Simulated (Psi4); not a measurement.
# MP3/6-31G(d) (spherical functions) run of C3H4F2 (SMILES C/C(F)=C\F)

What is the vertical ionisation energy of C3H4F2 at MP3/6-31G* (spherical functions)? 

Program for the calculation: Psi4 1.11.

2 further runs of the same task are left out: 2 set aside as unsound or not needed.

### Step 1. The molecule

C3H4F2 has 9 atoms, charge 0, and is taken as a singlet. As SMILES, `C/C(F)=C\F`. The shape is that of a PBE0-D4/def2-TZVP optimisation.

Bond lengths: C1–C2 1.476 Å, C2–F3 1.346 Å, C2–C4 1.323 Å, C4–F5 1.339 Å, C1–H6 1.089 Å, C1–H7 1.093 Å, C1–H8 1.093 Å, C4–H9 1.082 Å. Some angles: C1–C2–F3 114.4°, C1–C2–C4 128.4°, F3–C2–C4 117.1°, C2–C4–F5 120.9°, C2–C1–H6 110.3°, C2–C1–H7 110.4°, C2–C1–H8 110.3°, C2–C4–H9 124.5°, F5–C4–H9 114.6°, H6–C1–H7 109.0°.

### Step 2. The energy at MP3/6-31G(d) (spherical functions)

File input.json:

```json
{
  "schema_name": "qcschema_input",
  "schema_version": 1,
  "molecule": {
    "schema_name": "qcschema_molecule",
    "schema_version": 2,
    "symbols": ["C", "C", "F", "C", "F", "H", "H", "H", "H"],
    "geometry": [-0.1579811, -1.71133598, -1.33622534, 0.87607703, 0.36622892, 0.20957063, 3.40887696, 0.57939003, 0.1269896, -0.36055974, 2.0065112, 1.63404618, -2.88353309, 1.92411914, 1.81942831, -2.20890087, -1.76519317, -1.17786629, 0.61283818, -3.5237723, -0.7120488, 0.35715824, -1.45527809, -3.32081572, 0.52326516, 3.49202491, 2.7247961],
    "molecular_charge": 0,
    "molecular_multiplicity": 1,
    "fix_symmetry": "c1",
    "fix_com": true,
    "fix_orientation": true
  },
  "driver": "energy",
  "model": {
    "method": "mp3",
    "basis": "6-31G*"
  },
  "keywords": {
    "puream": true,
    "e_convergence": 1e-09,
    "d_convergence": 1e-08,
    "scf_type": "pk",
    "num_frozen_docc": 5,
    "mp_type": "conv"
  }
}
```

The run is started by

```
psi4 --qcschema input.json -n 1 --memory 2200MB
```

stdout (excerpt; [...] marks lines left out):

```text
[...]
  Running in c1 symmetry.
[...]
  Nuclear repulsion =  172.975178916592711
[...]
  Multiplicity = 1
[...]
  Nalpha       = 20
  Nbeta        = 20
[...]
    Number of basis functions: 78
[...]
   @RHF iter   1:  -314.69712235393899   -7.35525e-01   4.48932e-03 ADIIS/DIIS
[...]
   @RHF iter  12:  -314.76485300894200   -4.09273e-12   7.30019e-09 DIIS
[...]
    Orbital Energies [Eh]
    ---------------------
    Doubly Occupied:
       1A    -26.307515     2A    -26.306717     3A    -11.329067
       4A    -11.316645     5A    -11.238880     6A     -1.626606
       7A     -1.621206     8A     -1.084065     9A     -0.973845
      10A     -0.818396    11A     -0.756117    12A     -0.729811
      13A     -0.703737    14A     -0.678568    15A     -0.662224
      16A     -0.615667    17A     -0.581191    18A     -0.567269
      19A     -0.542664    20A     -0.362845
[...]
  @RHF Final Energy:  -314.76485300894200
   => Energetics <=
    Nuclear Repulsion Energy =            172.9751789165927107
    One-Electron Energy =                -777.8339995597536927
    Two-Electron Energy =                 290.0939676342189273
    Total Energy =                       -314.7648530089419978
[...]
 Multipole Moments:
 ------------------------------------------------------------------------------------
     Multipole            Electronic (a.u.)      Nuclear  (a.u.)        Total (a.u.)
 ------------------------------------------------------------------------------------
 L = 1.  Multiply by 2.5417464519 to convert [e a0] to [Debye]
 Dipole X            :         -6.1854426            6.1576727           -0.0277699
 Dipole Y            :        -23.4358729           23.2477887           -0.1880842
 Dipole Z            :        -18.2226778           18.0761753           -0.1465025
 Magnitude           :                                                    0.2400204
[...]
	SCS-MP2 Total Energy (a.u.)        :  -315.45827096197831
	SOS-MP2 Total Energy (a.u.)        :  -315.44830823565508
[...]
	SOS-PI-MP2 Total Energy (a.u.)     :  -315.50088171463301
[...]
	MP2 Total Energy (a.u.)            :  -315.47819641462479
[...]
	SCS-MP3 Total Energy (a.u.)        :  -315.46341274034739
[...]
	MP3 Total Energy (a.u.)            :  -315.49876352810111
[...]
```

The result, in JSON:

```text
{
 "driver": "energy",
 "model": {
  "method": "mp3",
  "basis": "6-31G*"
 },
 "success": true,
 "return_result": -315.4987635281011,
 "properties": {
  "calcinfo_nbasis": 78,
  "calcinfo_nmo": 78,
  "calcinfo_nalpha": 20,
  "calcinfo_nbeta": 20,
  "calcinfo_natom": 9,
  "nuclear_repulsion_energy": 172.9751789165927,
  "return_energy": -315.4987635281011,
  "scf_one_electron_energy": -777.8339995597537,
  "scf_two_electron_energy": 290.0939676342189,
  "scf_dipole_moment": [-0.027769909563227557, -0.18808416825545038, -0.14650251326280284],
  "scf_total_energy": -314.764853008942,
  "scf_iterations": 12,
  "mp2_same_spin_correlation_energy": -0.18760861590349648,
  "mp2_opposite_spin_correlation_energy": -0.5257347897792879,
  "mp2_singles_energy": 0.0,
  "mp2_doubles_energy": -0.7133434056827843,
  "mp2_correlation_energy": -0.7133434056827923,
  "mp2_total_energy": -315.4781964146248
 }
}
```

Run time: 3.6 s. Hardware: 1 thread of AMD EPYC 9R45 (Zen 5), shared host; peak memory 0.41 GiB.

### Step 3. The doublet cation, same level

File run.py:

```python
import numpy as np
from ase.calculators.psi4 import Psi4
from ase import Atoms

atoms = Atoms(['C', 'C', 'F', 'C', 'F', 'H', 'H', 'H', 'H'], positions=[
    [-0.083600, -0.905600, -0.707100],
    [0.463600, 0.193800, 0.110900],
    [1.803900, 0.306600, 0.067200],
    [-0.190800, 1.061800, 0.864700],
    [-1.525900, 1.018200, 0.962800],
    [-1.168900, -0.934100, -0.623300],
    [0.324300, -1.864700, -0.376800],
    [0.189000, -0.770100, -1.757300],
    [0.276900, 1.847900, 1.441900],
])
calc = Psi4(atoms=atoms, method='mp3', basis='6-31G*', memory='2200MB', num_threads=1, charge=1, multiplicity=2, label='psi4-calc', reference='uhf')
calc.psi4.set_options({'puream': True, 'e_convergence': 1e-09, 'd_convergence': 1e-08, 'scf_type': 'pk', 'num_frozen_docc': 5, 'maxiter': 100, 'mp_type': 'conv'})
atoms.calc = calc

print(f'energy: {atoms.get_potential_energy():.6f} eV')
```

The run is started by

```
python run.py
```

psi4-calc.dat (excerpt; [...] marks lines left out):

```text
[...]
  Running in c1 symmetry.
[...]
  Nuclear repulsion =  172.975178843140895
[...]
  Multiplicity = 2
[...]
  Nalpha       = 20
  Nbeta        = 19
[...]
    Number of basis functions: 78
[...]
   @UHF iter   1:  -314.34023261513784   -3.78636e-01   5.58967e-03 ADIIS/DIIS
[...]
   @UHF iter  17:  -314.44767567539333   -1.64846e-12   5.59798e-09 DIIS
[...]
   @S^2 Observed:                7.552438115E-01
[...]
  @UHF Final Energy:  -314.44767567539333
   => Energetics <=
    Nuclear Repulsion Energy =            172.9751788431408954
    One-Electron Energy =                -766.7411033838596950
    Two-Electron Energy =                 279.3182488653254154
    Total Energy =                       -314.4476756753933273
  UHF NO Occupations:
  HONO-2 :   18  A 1.9995280
  HONO-1 :   19  A 1.9989902
[...]
 Multipole Moments:
 ------------------------------------------------------------------------------------
     Multipole            Electronic (a.u.)      Nuclear  (a.u.)        Total (a.u.)
 ------------------------------------------------------------------------------------
 L = 1.  Multiply by 2.5417464519 to convert [e a0] to [Debye]
 Dipole X            :          0.7918658           -0.7884857            0.0033800
 Dipole Y            :          3.4458546           -3.5230052           -0.0771506
 Dipole Z            :          2.6559350           -2.7174307           -0.0614957
 Magnitude           :                                                    0.0987186
[...]
	SCS-MP2 Total Energy (a.u.)        :  -315.11190701517171
	SOS-MP2 Total Energy (a.u.)        :  -315.10133336339823
[...]
	SOS-PI-MP2 Total Energy (a.u.)     :  -315.15161472401400
[...]
	MP2 Total Energy (a.u.)            :  -315.13305431871862
[...]
	SCS-MP3 Total Energy (a.u.)        :  -315.11649010550138
[...]
	MP3 Total Energy (a.u.)            :  -315.15138668003726
[...]
```

Standard output:

```text
energy: -8575.706039 eV
```

Wall time 6.3 s (1 thread of AMD EPYC 9R45 (Zen 5), shared host); peak memory 0.43 GiB.

### Step 4. What came out

Level: MP3/6-31G* (spherical functions), 5 core orbitals frozen.

```
                                                                  quantity          value
                                              singlet C3H4F2: total energy  -315.49876 Eh
                       singlet C3H4F2: HOMO energy (Hartree–Fock orbitals)       -9.87 eV
                       singlet C3H4F2: LUMO energy (Hartree–Fock orbitals)        5.15 eV
                     singlet C3H4F2: HOMO–LUMO gap (Hartree–Fock orbitals)       15.02 eV
               singlet C3H4F2: correlation energy (5 core orbitals frozen)     -733.9 mEh
                                              doublet cation: total energy  -315.15139 Eh
doublet cation: HOMO energy (Hartree–Fock orbitals) (highest over α and β)      -19.15 eV
 doublet cation: LUMO energy (Hartree–Fock orbitals) (lowest over α and β)       -7.42 eV
               doublet cation: correlation energy (5 core orbitals frozen)     -703.7 mEh
                         doublet cation: ⟨S²⟩ of the reference determinant          0.755
                        vertical ionisation energy (to the doublet cation)       9.453 eV
```

In words: Removing an electron at fixed nuclei costs 9.45 eV (218 kcal/mol).
